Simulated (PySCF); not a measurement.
# Does the structure fit the spectrum?

A compound C₄H₅F gives the data below (simulated from a calculation) and was assigned the structure `F[C@H]1C=CC1`.

13C{1H} NMR (computed): δ 173.5 (C, d, J = 320.6 Hz), 136.7 (CH, d, J = 22.7 Hz), 124.7 (CH2, d, J = 3.1 Hz), 100.8 (CH2, d, J = 23.7 Hz).

1H NMR (300 MHz, computed): δ 6.32 (m, 1H), 6.01 (m, 1H), 5.61 (m, 1H), 5.04 (ddd, J = 15.2, 4.2, 1.7 Hz, 1H), 4.65 (ddd, J = 42.6, 4.2, 1.1 Hz, 1H).

[PySCF: coordinates at the GFN2-xTB level; B3LYP/pcJ-1 coupling constants (spin–dipole term only in couplings to heteroatoms); σ from GIAO-PBE0/pcSseg-1; single conformer; non-relativistic; isolated molecule]

References, each an isolated molecule treated in the same way: 1H (σref 31.72) and 13C (σref 186.93) against TMS.

Question: Compare with the shifts computed for the proposed structure, pairing carbons in order of shift.

Answer: Structure with atom numbers: `[F:1][C@H:2]1[CH:3]=[CH:4][CH2:5]1`; H(Xn) means a hydrogen on atom n.

```tsv
atom	computed for proposal	given list	difference
C4	149.6	173.5	-23.9
C3	147.4	136.7	+10.7
C2	90.5	124.7	-34.2
C5	42.5	100.8	-58.3
```

The rms difference is 36.2 ppm and the largest -58.3 ppm at C5 (allylic sp3 CH2). The carbon types in order of shift don't match either: CH, CH, CH, CH2 for the proposal against C, CH, CH2, CH2 in the data. The proposal doesn't fit.

Question: Which isomer fits?

Answer: `C=CC(=C)F`.

- Carbon types of the structure: 1 × C, 1 × CH, 2 × CH2, which accounts for all hydrogens.
- δC 173.5: fully substituted alkene carbon.
- δC 136.7: alkene CH; the olefinic region.
- δC 124.7, 100.8: terminal =CH2 carbon; an sp2 carbon of a C=C bond.
- δH 6.01, 5.61, 5.04, 4.65: hydrogen on a terminal =CH2 carbon; a vinylic proton, deshielded by the sp2 carbon and the C=C anisotropy.
- The protons at 6.01 and 6.32 share a coupling of 18.3 Hz (vicinal, trans across C=C).
- The protons at 5.61 and 6.32 share a coupling of 12.3 Hz (vicinal, cis across C=C).
- The protons at 4.65 and 5.04 share a coupling of 4.2 Hz (geminal).

Other isomers checked: C=C=CCF (rms 38.9 ppm).

The data come from this structure; uniqueness wasn't tested.

Common functionals overestimate the size of one-bond C–F couplings by tens of Hz; these are unscaled. Multiplet labels drop couplings under 1 Hz and merge nearly equal ones. Unscaled 3J(H,H) at this level run about 10 % above measured values. Shifts are as computed. Against solution values, carbons near 30 ppm lie about +3 ppm off and those near 130 ppm about +5 ppm. Of 1211 compounds with measured shifts, 218 miss one by over three times the rms of a fit or turn the order of signals round; such compounds aren't used in these exercises.

Wall-clock times with 10 atoms in the input: PBE0/pcSseg-1 NMR shielding (3 runs), 6.1 to 16 s each; B3LYP/pcJ-1 indirect spin-spin coupling, 12 s. They ran on one thread of Arm Neoverse N1 or Arm Neoverse V1 (where recorded). This isn't a like-for-like benchmark. Some hosts were shared, so the times are rough.
